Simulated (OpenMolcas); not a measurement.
# NO+ (nitrosonium) at HF/def2-TZVPPD

Aim: the electrostatic solvation energy at fixed shape (PCM, ethylether) of NO+ (nitrosonium) at HF/def2-TZVPPD, from 2 runs. 

The results are computed with OpenMolcas 26.06.

### 1 The molecule

NO+ has 2 atoms, charge +1, and is taken as a singlet. SMILES: `N#[O+]`. Geometry: the measured bond length.

Bond lengths: N1–O2 1.063 Å.

### 2 Energy and forces at HF/def2-TZVPPD

The input, job.input:

```
&GATEWAY
BasLib=$CurrDir
Coord
2
angstrom
N        0.000000       0.000000       0.000000
O        0.000000       0.000000       1.063220
Basis=def2-TZVPPD
Group=NoSym
&SEWARD
&SCF
Charge=1
PrOrbitals=1 2
&ALASKA
```

The basis set def2-TZVPPD is read from a file made from the Basis Set Exchange's data (not shown).

On the command line:

```
$ export MOLCAS_MEM=1860
$ pymolcas job.input > job.log
```

The log of the run:

```text
--- Start Module: gateway ---
[...]
--- Stop Module: gateway /rc=_RC_ALL_IS_WELL_ ---
[...]
      Basis functions           77
[...]
--- Start Module: scf ---
[...]
       Convergence after  13 Iterations
[...]
::    Total SCF energy                               -128.9715283387
[...]
      Total spin, S                                     0.0000000000
[...]
      Total electronic charge=   14.000000
      Total            charge=    1.000000
[...]
      Dipole Moment (debye):
      Origin of the operator (angstrom)=    0.0000    0.0000    0.5669
                   X= -1.5389E-16               Y=  5.6665E-16               Z= -6.4471E-01           Total=  6.4471E-01
      Center of Charge (angstrom)
[...]
--- Stop Module: scf /rc=_RC_ALL_IS_WELL_ ---
[...]
--- Start Module: alaska ---
[...]
 *              Molecular gradients               *
 **************************************************
  Irreducible representation: a
 ------------------------------------------------------------------------------------------
                              X                       Y                       Z
 ------------------------------------------------------------------------------------------
  N1               -1.06791919196327E-16    1.75970013906071E-14   -1.40509541708322E-01
  O2                1.06791919196333E-16   -1.75970013906071E-14    1.40509541708294E-01
 ------------------------------------------------------------------------------------------
--- Stop Module: alaska /rc=_RC_ALL_IS_WELL_ ---
[...]
```

Wall time 4.2 s (1 thread of Arm Neoverse V1, shared host); peak memory 0.44 GiB.

### 3 Energy and gradient at HF/def2-TZVPPD (PCM ethylether)

The input, job.inp:

```
>>> EXPORT MOLCAS_PRINT=2
&GATEWAY
BASLIB = $CurrDir
COORD
2
angstrom
N        0.000000       0.000000       0.000000
O        0.000000       0.000000       1.063220
BASIS = def2-TZVPPD
GROUP = NoSym
RF-INPUT
PCM-Model
Solvent=ethylether
End of RF-Input
&SEWARD
&SCF
CHARGE = 1
PRORBITALS = 1 2
&ALASKA
```

The basis set def2-TZVPPD is read from a file made from the Basis Set Exchange's data (not shown).

On the command line:

```
$ export MOLCAS_MEM=1860
$ pymolcas job.inp > job.log
```

The log of the run:

```text
--- Start Module: gateway ---
[...]
--- Stop Module: gateway /rc=_RC_ALL_IS_WELL_ ---
[...]
      Basis functions           77
[...]
--- Start Module: scf ---
[...]
       Convergence after  14 Iterations
[...]
::    Total SCF energy                               -129.0715764941
[...]
      Total spin, S                                     0.0000000000
[...]
      Total electronic charge=   14.000000
      Total            charge=    1.000000
[...]
      Dipole Moment (debye):
      Origin of the operator (angstrom)=    0.0000    0.0000    0.5669
                   X= -9.3868E-05               Y=  9.3868E-05               Z= -6.3747E-01           Total=  6.3747E-01
      Center of Charge (angstrom)
[...]
--- Stop Module: scf /rc=_RC_ALL_IS_WELL_ ---
[...]
--- Start Module: alaska ---
[...]
 *              Molecular gradients               *
 **************************************************
  Irreducible representation: a
 ------------------------------------------------------------------------------------------
                              X                       Y                       Z
 ------------------------------------------------------------------------------------------
  N1                4.35259726299621E-05   -4.35259725940059E-05   -1.46313614548824E-01
  O2               -6.50588814303239E-05    6.50588814048830E-05    1.46025166179594E-01
 ------------------------------------------------------------------------------------------
--- Stop Module: alaska /rc=_RC_ALL_IS_WELL_ ---
[...]
```

Wall time 5.4 s (1 thread of Arm Neoverse V1, shared host); peak memory 0.44 GiB.

### 4 Summary of results

At HF/def2-TZVPPD:

```
                                        quantity          value
                         gas phase: total energy  -128.97153 Eh
                          gas phase: HOMO energy      -31.00 eV
                          gas phase: LUMO energy       -7.59 eV
                        gas phase: HOMO–LUMO gap       23.40 eV
             gas phase: largest force on an atom     7.225 eV/Å
                   PCM, ethylether: total energy  -129.07158 Eh
                    PCM, ethylether: HOMO energy      -25.66 eV
                    PCM, ethylether: LUMO energy       -2.23 eV
                  PCM, ethylether: HOMO–LUMO gap       23.42 eV
       PCM, ethylether: largest force on an atom     7.524 eV/Å
energy change from gas to solvent at fixed shape      -2.722 eV
```

What this shows: The solvent model (PCM, ethylether) lowers the energy by 2.72 eV (−263 kJ/mol) at the same shape. It holds the electrostatic part alone, without cavity or dispersion terms. The largest force (PCM, ethylether) is 7.52 eV/Å: the shape isn't a stationary point for this species at this level. The largest force (gas phase) is 7.23 eV/Å: the shape isn't a stationary point for this species at this level.
